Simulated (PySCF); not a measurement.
Some computed properties have been withheld. Give your best values.

Compound: C3H7NO2.
SMILES with atom numbers: `[CH3:1][CH2:2][CH2:3][N+:4](=[O:5])[O-:6]` (hydrogens: H7, H8, H9 on C1; H10, H11 on C2; H12, H13 on C3)

Geometry (PBE0-D3(BJ)/def2-SVP, Å), atoms numbered from 1 in this order:
```xyz
13
C3H7NO2 angstrom
C     -1.3927    0.2837    0.5606
C     -0.4216   -0.7908    0.0991
C      0.6918   -0.2672   -0.7795
N      1.5979    0.6881   -0.0563
O      1.7921    0.4912    1.1209
O      2.0981    1.5676   -0.7154
H     -2.2115   -0.1541    1.1496
H     -1.8418    0.8168   -0.2925
H     -0.8880    1.0248    1.1988
H     -0.9517   -1.5642   -0.4811
H      0.0288   -1.2979    0.9656
H      0.3360    0.2833   -1.6599
H      1.3596   -1.0733   -1.1201
```

```tsv
property	level	value
point group	PBE0-D3(BJ)/def2-SVP	C1
rotational constants A, B, C	PBE0-D3(BJ)/def2-SVP	?
dipole moment	B3LYP/def2-SVPD	3.77 D
HOMO energy	B3LYP/def2-SVPD	-8.48 eV
LUMO energy	B3LYP/def2-SVPD	?
lowest singlet excitation	TDDFT B3LYP/def2-SVPD	4.28 eV (289 nm, f = 0.000)
strongest line among the 6 lowest singlet transitions	TDDFT B3LYP/def2-SVPD	S4 at 7.00 eV (177 nm, f = 0.110)
static isotropic polarisability	B3LYP/def2-SVPD	?
electronic spatial extent ⟨r²⟩ about the centre of nuclear charge	B3LYP/def2-SVPD	?
```

Gas-phase values; electronic properties from PySCF, density fitting. Geometry: PBE0-D3(BJ)/def2-SVP, one conformer, isolated molecule.

The static isotropic polarisability?

55.2 au.

The electronic spatial extent ⟨r²⟩ about the centre of nuclear charge?

606 bohr².

What are the rotational constants A, B, C?

6.651, 2.427, 2.276 GHz.

What is the LUMO energy?

-2.25 eV.

No computed singlet falls in the visible range (750 to 380 nm, 1.65 to 3.26 eV); S1 lies 1.02 eV above its blue end. The principal polarisabilities are 48.8, 54.5 and 62.2 au; their mean is the isotropic value. In wavenumbers S1 is 34500 cm⁻¹ (1 eV = 8065.54 cm⁻¹).

Wall time of the runs with 13 atoms in the input: TDDFT B3LYP/def2-SVPD, 17 s; PBE0-D3(BJ)/def2-SVP geometry optimisation, 73 s. They ran on one thread of Intel Xeon Platinum 8375C. This isn't a like-for-like benchmark. The hosts were shared with other jobs, which can slow a run.
